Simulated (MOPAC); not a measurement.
**RM1 run of C5H10 (2-methyl-1-butene)**

Aim: the vertical ionisation energy of C5H10 (2-methyl-1-butene) at RM1, from 2 runs. 

Program for the calculation: MOPAC 23.2.5.

9 further runs of the same task are left out: 3 that didn't finish, 6 set aside as unsound or not needed.

## (1) Starting point

C5H10 has 15 atoms, charge 0, and is taken as a singlet. SMILES: `C=C(C)CC`. Geometry: optimised at RM1. This is one conformer, not always the lowest.

Bond lengths: C1–C2 1.329 Å, C2–C3 1.487 Å, C2–C4 1.495 Å, C4–C5 1.521 Å, C1–H6 1.085 Å, C1–H7 1.085 Å, C3–H8 1.100 Å, C3–H9 1.101 Å, C3–H10 1.100 Å, C4–H11 1.111 Å, C4–H12 1.111 Å, C5–H13 1.099 Å, C5–H14 1.100 Å, C5–H15 1.099 Å. Some angles: C1–C2–C3 122.0°, C1–C2–C4 121.9°, C3–C2–C4 116.0°, C2–C4–C5 110.3°, C2–C1–H6 123.8°, C2–C1–H7 123.8°, C2–C3–H8 113.2°, C2–C3–H9 111.3°, C2–C3–H10 112.1°, C2–C4–H11 111.3°.

## (2) The harmonic vibrations at RM1

File job.mop:

```
RM1 FORCE THERMO AUX(PRECISION=9) THREADS=1
C5H10 frequencies

C     -0.703102 +1     0.470694 +1     1.677909 +1
C     -0.534959 +1     0.010200 +1     0.442177 +1
C     -1.474583 +1     0.347541 +1    -0.660308 +1
C      0.619280 +1    -0.866322 +1     0.074956 +1
C      1.655605 +1    -0.072559 +1    -0.706208 +1
H     -0.031943 +1     0.249782 +1     2.501347 +1
H     -1.527368 +1     1.109887 +1     1.976788 +1
H     -2.398383 +1     0.832015 +1    -0.310287 +1
H     -1.013035 +1     1.039380 +1    -1.381323 +1
H     -1.786673 +1    -0.543506 +1    -1.225638 +1
H      1.085071 +1    -1.318361 +1     0.977208 +1
H      0.270178 +1    -1.741073 +1    -0.514825 +1
H      1.998686 +1     0.813624 +1    -0.153342 +1
H      2.548661 +1    -0.675247 +1    -0.926796 +1
H      1.271938 +1     0.283355 +1    -1.672756 +1
```

On the command line:

```
mopac job.mop
```

job.out:

```text
MOPAC v23.2.5
RM1 CALCULATION RESULTS
[...]
           Empirical Formula: C5 H10  =    15 atoms
      MOLECULAR POINT GROUP   :   C1
[...]
 DIPOLE           X         Y         Z       TOTAL
 POINT-CHG.     0.397    -0.005     0.043     0.400
 HYBRID         0.010     0.029     0.040     0.050
 SUM            0.407     0.024     0.083     0.416
          GRADIENT NORM =   0.01862
[...]
         ENERGY IS NOT MEANINGFULL. ZERO POINT ENERGY PRINTED
[...]
 FREQUENCY           -33.57         C  4 -- C  5         +17.6% (-99.9%)      0.0%
[...]
 FREQUENCY           115.74         C  3 -- H  9         +23.5% (425.7%)      1.7%
[...]
 FREQUENCY          3075.21         C  3 -- H  8         +40.3% ( 61.8%)     96.9%
[...]
 FREQUENCY          3084.83         C  5 -- H 15         +36.2% ( 58.5%)     96.4%
[...]
 FREQUENCY          3102.61         C  1 -- H  7         +49.5% ( 72.0%)     97.5%
[...]
 FREQUENCY          3117.72         C  1 -- H  6         +49.4% ( 70.1%)     95.2%
[...]
   TEMP. (K)   PARTITION FUNCTION   H.O.F.    ENTHALPY  HEAT CAPACITY ENTROPY
                                   KCAL/MOL   CAL/MOLE    CAL/K/MOL  CAL/K/MOL
 298.00  VIB.     0.5446D+02                  2446.2475    17.2638    16.1528
         ROT.     0.9599D+05                   888.2803     2.9808    25.7779
         INT.     0.5228D+07                  3334.5278    20.2446    41.9307
         TRA.     0.5678D+27                  1480.4672     4.9680    38.6583
         TOT.                       -7.853    4814.9950    25.2126    80.5890
 200.00  VIB.     0.1419D+02                  1089.6951    10.6877    10.7197
         ROT.     0.5277D+05                   596.1613     2.9808    24.5892
[...]
           FORCE CONSTANT IN CARTESIAN COORDINATES (Millidynes/A)
    ATOM   CHEMICAL       X               Y               Z
   NUMBER   SYMBOL  FORCE CONSTANT  FORCE CONSTANT  FORCE CONSTANT
      1       C       14.338393        8.573602        1.975679
      2       C       14.642655        9.290230        2.888037
      3       C        8.091944        8.485639        7.499101
      4       C        8.066498        8.457145        7.759938
      5       C        7.803107        7.800324        7.782893
      6       H        2.210555        3.860664        0.339757
      7       H        2.207547        3.863672        0.342305
      8       H        2.098633        3.643488        0.705546
      9       H        1.454761        0.762007        4.112680
     10       H        2.927645        0.709880        2.737910
[...]
 * JOB ENDED NORMALLY *
[...]
```

Run time: 0.24 s. Hardware: 1 thread of Arm Neoverse V1, shared host.

## (3) The doublet cation: a single-point energy at RM1

File run.mop:

```
RM1 CHARGE=1 1SCF UHF DOUBLET DISP THREADS=1 AUX(PRECISION=6)
C5H10

C -0.703102 1 0.470694 1 1.677909 1
C -0.534959 1 0.010200 1 0.442177 1
C -1.474583 1 0.347541 1 -0.660308 1
C 0.619280 1 -0.866322 1 0.074956 1
C 1.655605 1 -0.072559 1 -0.706208 1
H -0.031943 1 0.249782 1 2.501347 1
H -1.527368 1 1.109887 1 1.976788 1
H -2.398383 1 0.832015 1 -0.310287 1
H -1.013035 1 1.039380 1 -1.381323 1
H -1.786673 1 -0.543506 1 -1.225638 1
H 1.085071 1 -1.318361 1 0.977208 1
H 0.270178 1 -1.741073 1 -0.514825 1
H 1.998686 1 0.813624 1 -0.153342 1
H 2.548661 1 -0.675247 1 -0.926796 1
H 1.271938 1 0.283355 1 -1.672756 1
```

On the command line:

```
mopac run.mop
```

run.out, shortened:

```text
MOPAC v23.2.5
RM1 CALCULATION RESULTS
[...]
           Empirical Formula: C5 H10  =    15 atoms
      MOLECULAR POINT GROUP   :   C1
[...]
     SCF FIELD WAS ACHIEVED
[...]
                              SUM =        201.89213 KCAL/MOL = FINAL HEAT OF FORMATION
          TOTAL ENERGY            =       -759.83464 EV
          ELECTRONIC ENERGY       =      -3139.52192 EV
          CORE-CORE REPULSION     =       2379.68727 EV
          COSMO AREA              =        127.98 SQUARE ANGSTROMS
          COSMO VOLUME            =        117.43 CUBIC ANGSTROMS
          IONIZATION POTENTIAL    =         16.450515 EV
          ALPHA SOMO LUMO (EV)    =        -16.472 -6.125
          BETA  SOMO LUMO (EV)    =        -16.451 -8.602
          NO. OF ALPHA ELECTRONS  =         15
          NO. OF BETA  ELECTRONS  =         14
          MOLECULAR WEIGHT        =         70.1340         POINT GROUP:  C1
[...]
                             CARTESIAN COORDINATES
   1    C       -0.703102000     0.470694000     1.677909000
[...]
              NET ATOMIC CHARGES AND DIPOLE CONTRIBUTIONS
  ATOM NO.   TYPE          CHARGE      No. of ELECS.   s-Pop       p-Pop
    1          C           0.034760        3.9652     1.22803     2.73721
    2          C           0.259827        3.7402     1.22986     2.51031
    3          C          -0.289642        4.2896     1.16511     3.12453
    4          C          -0.203361        4.2034     1.17666     3.02670
    5          C          -0.175077        4.1751     1.15610     3.01897
    6          H           0.161908        0.8381     0.83809
    7          H           0.160050        0.8400     0.83995
    8          H           0.134994        0.8650     0.86501
    9          H           0.179603        0.8204     0.82040
   10          H           0.166493        0.8335     0.83351
   11          H           0.126527        0.8735     0.87347
   12          H           0.148355        0.8516     0.85164
[...]
 DIPOLE           X         Y         Z       TOTAL
 POINT-CHG.    -1.756     0.664     1.636     2.490
 HYBRID        -0.178     0.031     0.189     0.262
 SUM           -1.934     0.695     1.826     2.749
[...]
                    (S**2)  =    0.753910
[...]
 * JOB ENDED NORMALLY *
[...]
```

Run time: 0.04 s. Hardware: 1 thread of Arm Neoverse V1, shared host.

## (4) What came out

Level: RM1.

```
                                          quantity                 value
                     run 2, RM1: heat of formation         -7.9 kcal/mol
            run 2, RM1: lowest harmonic wavenumber  34i cm⁻¹ (imaginary)
           run 2, RM1: highest harmonic wavenumber             3118 cm⁻¹
                      doublet cation: total energy          -27.92341 Eh
        doublet cation: HOMO energy (over α and β)             -16.45 eV
        doublet cation: LUMO energy (over α and β)              -8.60 eV
                 doublet cation: heat of formation        201.9 kcal/mol
                              doublet cation: ⟨S²⟩                 0.754
vertical ionisation energy (to the doublet cation)              9.095 eV
```

In words: The vertical ionisation energy comes to 9.10 eV (878 kJ/mol). 1 mode is imaginary (lowest 34i cm⁻¹); so small a value may be numerical noise or a very soft motion.
